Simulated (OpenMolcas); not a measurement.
# [NO2]+ (SMILES O=[N+]=O), step by step

We compute a single-point energy (HF/STO-3G), then a single-point energy (FCI/STO-3G) of [NO2]+. 

The calculation is run with OpenMolcas 26.06.

3 further runs of the same task are left out: 1 for a known fault of the program, 2 that didn't finish.

## (1) The system as given

[NO2]+: 3 atoms, total charge +1, spin state singlet. SMILES: `O=[N+]=O`. The N2–O3 distance was set to 1.665 Å, away from the relaxed value.

Bond lengths: O1–N2 1.110 Å. A long bond or contact: N2–O3 1.665 Å.

## (2) A single-point energy at HF/STO-3G (run 1)

File step1.inp:

```
* NO2 Hartree-Fock
&GATEWAY
BasLib=$CurrDir
Coord
3
angstrom
O       -0.859454       1.390478      -0.314361
N       -0.286484       0.463448      -0.104781
O        0.572990      -0.927010       0.209580
Basis=STO-3G
Group=NoSym
&SEWARD
&SCF
Charge=1
PrOrbitals=1 1
```

The basis set STO-3G is read from a file made from the Basis Set Exchange's data (not shown).

The run is started by

```
$ export MOLCAS_MEM=1860
$ pymolcas step1.inp > step1.log
```

Standard output:

```text
--- Start Module: gateway ---
[...]
--- Stop Module: gateway /rc=_RC_ALL_IS_WELL_ ---
--- Start Module: seward ---
[...]
      Basis functions           15
--- Stop Module: seward /rc=_RC_ALL_IS_WELL_ ---
--- Start Module: scf ---
[...]
       Convergence after  17 Iterations
[...]
::    Total SCF energy                               -200.8754885957
[...]
      Total spin, S                                     0.0000000000
[...]
      Total electronic charge=   22.000000
      Total            charge=    1.000000
[...]
      Dipole Moment (debye):
      Origin of the operator (angstrom)=   -0.1868    0.3023   -0.0683
                   X= -8.6851E-01               Y=  1.4051E+00               Z= -3.1767E-01           Total=  1.6821E+00
      Center of Charge (angstrom)
[...]
--- Stop Module: scf /rc=_RC_ALL_IS_WELL_ ---
[...]
```

Run time: 1.6 s. Hardware: 1 thread of Arm Neoverse V1, shared host; peak memory 0.37 GiB.

## (3) A single-point energy at FCI/STO-3G (run 2)

File step2.input:

```
>>> EXPORT MOLCAS_PRINT=2

&gateway
 baslib=$CurrDir
 coord
 3
 angstrom
 O       -0.859454       1.390478      -0.314361
 N       -0.286484       0.463448      -0.104781
 O        0.572990      -0.927010       0.209580
 basis=STO-3G
 group=NoSym

&seward

&rasscf
 fileorb=$CurrDir/step1.ScfOrb
 spin=1
 nactel=16 0 0
 inactive=3
 ras2=12
 ciroot=3 3 1
 orblisting=Nothing
 cionly
```

The basis set STO-3G is read from a file made from the Basis Set Exchange's data (not shown).

The run is started by

```
$ export MOLCAS_MEM=1860
$ pymolcas step2.input > step2.log
```

Standard output:

```text
--- Start Module: gateway ---
[...]
--- Stop Module: gateway /rc=_RC_ALL_IS_WELL_ ---
--- Start Module: seward ---
[...]
      Basis functions           15
--- Stop Module: seward /rc=_RC_ALL_IS_WELL_ ---
--- Start Module: rasscf ---
[...]
      Number of active orbitals                 12
[...]
      Spin quantum number                      0.0
[...]
      Active orbitals                           12
[...]
      Number of CSFs                         70785
[...]
      Number of root(s) required                 3
[...]
      printout of CI-coefficients larger than  0.05 for root  1
      energy=    -201.156845
      conf/sym  111111111111     Coeff  Weight
             1  222222220000  -0.77506 0.60071
             2  2222222ud000  -0.22888 0.05239
             4  222222202000   0.10631 0.01130
             8  222222u20d00   0.22885 0.05237
            10  222222udud00  -0.10463 0.01095
            12  222222uudd00  -0.15024 0.02257
[...]
      Natural orbitals and occupation numbers for root  1
      sym 1:   1.995592   1.992728   1.977829   1.939733   1.939730   1.910282   1.822631   1.822615   0.231222   0.231208
               0.114096   0.022336
      Natural orbitals and occupation numbers for root  2
      sym 1:   1.995485   1.993352   1.977010   1.937270   1.937270   1.917655   1.494272   1.494274   0.565537   0.565535
               0.100769   0.021571
      Natural orbitals and occupation numbers for root  3
      sym 1:   1.995704   1.993439   1.976989   1.937370   1.937371   1.916739   1.494478   1.494475   0.566124   0.566127
               0.099635   0.021548
[...]
::    RASSCF root number  1 Total energy:   -201.15684485
::    RASSCF root number  2 Total energy:   -201.08864217
::    RASSCF root number  3 Total energy:   -201.08843756
[...]
      Total electronic charge=   22.000000
      Total            charge=    1.000000
[...]
      Dipole Moment (debye):
      Origin of the operator (angstrom)=   -0.1868    0.3023   -0.0683
                   X=  5.9962E-01               Y= -9.7003E-01               Z=  2.1931E-01           Total=  1.1613E+00
      Center of Charge (angstrom)
[...]
--- Stop Module: rasscf /rc=_RC_ALL_IS_WELL_ ---
[...]
```

Wall time 38 s (1 thread of Arm Neoverse V1, shared host); peak memory 0.37 GiB.

The roots found:

```csv
excited state,energy (eV)
1,1.856
2,1.861
```

## (4) Outcome

| quantity | value |
| --- | --- |
| run 1, HF/STO-3G: total energy | -200.87549 Eh |
| run 1, HF/STO-3G: HOMO energy | -19.59 eV |
| run 1, HF/STO-3G: LUMO energy | -7.60 eV |
| run 1, HF/STO-3G: HOMO–LUMO gap | 11.99 eV |
| run 2, FCI/STO-3G: total energy | -201.15684 Eh |
| run 2, FCI/STO-3G: lowest excitation energy within this active space | 1.86 eV |

Excitation energies in a minimal basis are rough.
